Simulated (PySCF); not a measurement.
## Electronic absorption of C5HN

C5HN.
Bonds: C1–C2 (triple), C2–C3, C3–C4 (triple), C4–C5, C5–N6 (triple). Hydrogens: H7 on C1.

Level of theory: PySCF 2.14.0, density-fitted response routines, TDDFT CAM-B3LYP/def2-SVPD, vertical, gas phase, core orbitals frozen in the response. Geometry: PBE0-D3(BJ)/def2-SVP; no solvent, vibrations or thermal averaging.

Q: What does the calculation give for the low-lying excited states?

A: 

```json
{"state": "S1", "E (eV)": "3.98", "λ (nm)": "311.7", "ν̃ (cm⁻¹)": "32080", "f": "0.0000", "symmetry": "–", "main configurations (H = HOMO, L = LUMO)": "H-1/H→L/L+1 (≥97%)"}
{"state": "S2", "E (eV)": "4.16", "λ (nm)": "298.0", "ν̃ (cm⁻¹)": "33560", "f": "0.0000", "symmetry": "–", "main configurations (H = HOMO, L = LUMO)": "H-1/H→L/L+1 (≥96%)"}
{"state": "S3", "E (eV)": "4.16", "λ (nm)": "298.0", "ν̃ (cm⁻¹)": "33560", "f": "0.0000", "symmetry": "–", "main configurations (H = HOMO, L = LUMO)": "H-1/H→L/L+1 (≥96%)"}
{"state": "S4", "E (eV)": "6.20", "λ (nm)": "200.0", "ν̃ (cm⁻¹)": "50000", "f": "0.0000", "symmetry": "–", "main configurations (H = HOMO, L = LUMO)": "H-3/H-2→L/L+1 (≥80%)"}
{"state": "S5", "E (eV)": "6.48", "λ (nm)": "191.3", "ν̃ (cm⁻¹)": "52270", "f": "0.0000", "symmetry": "–", "main configurations (H = HOMO, L = LUMO)": "H-3/H-2→L/L+1 (≥82%)"}
{"state": "S6", "E (eV)": "6.48", "λ (nm)": "191.3", "ν̃ (cm⁻¹)": "52270", "f": "0.0000", "symmetry": "–", "main configurations (H = HOMO, L = LUMO)": "H-3/H-2→L/L+1 (≥82%)"}
{"state": "S7", "E (eV)": "7.24", "λ (nm)": "171.3", "ν̃ (cm⁻¹)": "58370", "f": "2.762", "symmetry": "Σ+", "main configurations (H = HOMO, L = LUMO)": "H-1/H→L/L+1 (≥96%)"}
{"state": "S8", "E (eV)": "7.57", "λ (nm)": "163.9", "ν̃ (cm⁻¹)": "61030", "f": "0.0000", "symmetry": "–", "main configurations (H = HOMO, L = LUMO)": "H-6→L/L+1 (≥43%), H-5→L/L+1 (≥43%)"}
{"state": "S9", "E (eV)": "7.65", "λ (nm)": "162.1", "ν̃ (cm⁻¹)": "61680", "f": "0.0016", "symmetry": "–", "main configurations (H = HOMO, L = LUMO)": "H-1/H→L+2 (≥91%)"}
{"state": "S10", "E (eV)": "7.65", "λ (nm)": "162.1", "ν̃ (cm⁻¹)": "61680", "f": "0.0016", "symmetry": "–", "main configurations (H = HOMO, L = LUMO)": "H-1/H→L+2 (≥91%)"}
```

Triplets, Tamm–Dancoff:

```json
{"state": "T1", "E (eV)": "3.21", "λ (nm)": "386.2", "main configurations (H = HOMO, L = LUMO)": "H-1/H→L/L+1 (≥93%)"}
{"state": "T2", "E (eV)": "3.57", "λ (nm)": "346.9", "main configurations (H = HOMO, L = LUMO)": "H-1/H→L/L+1 (≥78%)"}
{"state": "T3", "E (eV)": "3.57", "λ (nm)": "346.9", "main configurations (H = HOMO, L = LUMO)": "H-1/H→L/L+1 (≥78%)"}
```

The lowest singlet comes at 312 nm (384 kJ/mol) in the ultraviolet; it is dark (f under 0.0005); its leading configuration is HOMO-1/HOMO→LUMO/LUMO+1 (≥97%). The most intense listed level is S7 at 7.24 eV (171 nm, f = 2.762), 3.26 eV above S1. S2/S3, S5/S6 and S9/S10 lie within about 0.01 eV of each other in each set; the point group C∞v has degenerate representations, and within a degenerate level the listed configurations can mix freely. Löwdin shares by element: HOMO (one of a set within 0.03 eV) carbon 77% or more (atoms not listed hold the other 23%); LUMO (one of a set within 0.03 eV) carbon 54% or more, nitrogen 16% (atoms not listed hold the other 30%). Orbital energies (eV): HOMO-3 -11.94, HOMO-2 -11.94, HOMO-1 -9.50, HOMO -9.50, LUMO -1.45, LUMO+1 -1.45, LUMO+2 1.08. Weighted by f, the mean energy of these states is 7.24 eV. The oscillator strengths of these states sum to 2.766; summed over the whole spectrum of an exact calculation they would give the number of electrons, 38 (Thomas–Reiche–Kuhn). All these states lie below the vertical ionisation energy of 10.41 eV (ΔSCF). Symmetry labels in C∞v follow from the direction of the transition dipole and are given only for states with f of 0.002 or more. Orbitals of the list HOMO-3 to LUMO+2 that lie within 0.01 eV of each other are written together with a slash and their weights summed (≥ marks a lower bound); for degenerate orbitals outside that list single weights are arbitrary. The window holds the lowest 10 singlets.

Run time: the TDDFT CAM-B3LYP/def2-SVPD run behind this (7 atoms in its input) took 25 s on one thread of Intel Xeon Platinum 8375C, with a peak memory of 0.58 GiB. The host was shared with other jobs, which can slow a run.
